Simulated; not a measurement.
# Which is lower?

The two ends of one reaction step of C₂H₄Cl₂, closed shell (PBE0-D4/def2-TZVP).

A:

| atom | x (Å) | y (Å) | z (Å) |
| --- | --- | --- | --- |
| Cl1 | -2.5972 | 1.2117 | -0.1841 |
| C2 | 0.3505 | -0.8665 | -0.3027 |
| H3 | 0.4075 | -0.8340 | -1.3837 |
| H4 | -0.1471 | -1.7087 | 0.1631 |
| C5 | 0.8857 | 0.0751 | 0.4585 |
| Cl6 | 1.7062 | 1.4462 | -0.1666 |
| H7 | 0.8483 | 0.0582 | 1.5408 |
| H8 | -1.4541 | 0.6179 | -0.1253 |

B:

Cl1  (-1.728, 0.240, -1.172)
C2  (-0.371, -0.563, -0.355)
H3  (0.259, -1.004, -1.127)
H4  (-0.794, -1.358, 0.260)
C5  (0.414, 0.376, 0.518)
Cl6  (1.307, 1.592, -0.419)
H7  (1.151, -0.193, 1.087)
H8  (-0.238, 0.910, 1.208)
(Å)

Basis: def2-TZVPP; cores frozen in the correlated methods. B3LYP uses VWN-RPA correlation.

Question: Which structure is lower at CCSD(T), and by how much? (To be estimated.)

Answer: By the calculation: B, by 15.22 kcal/mol (electronic energy, against the other). By their contacts, A is a complex of C₂H₃Cl (C=CCl) + HCl and B is C₂H₄Cl₂ (ClCCCl).

All methods give the same order:

| method | E(B) − E(A) (kcal/mol) |
| --- | --- |
| SPW92 | -20.56 |
| PBE-D4 | -15.66 |
| BLYP-D4 | -11.48 |
| r2SCAN-D4 | -16.43 |
| B97M-V | -15.25 |
| PBE0-D4 | -18.57 |
| B3LYP-D4 | -14.16 |
| r2SCAN0-D4 | -18.66 |
| BHLYP-D4 | -17.18 |
| CAM-B3LYP-D4 | -16.19 |
| wB97X-V | -19.22 |
| wB97M-V | -17.03 |
| B2PLYP | -14.68 |
| PBE-QIDH | -19.79 |
| RPA on PBE | -15.50 |
| HF | -15.60 |
| MP2 | -16.71 |
| CCSD | -15.73 |
| CCSD(T) | -15.22 |

The T1 diagnostic stays at or below 0.010.

For scale, one of the runs: CCSD(T)/def2-TZVPP, 202 basis functions, launched by `dft run in.yaml --threads 4 --pin off --events-out ev --progress --plain --max-ram 9574MiB`. Hardware: 4 CPU threads of a Oxide Virtual Turin-like, shared host. Wall time 36 s; peak host memory 2.4 GiB.
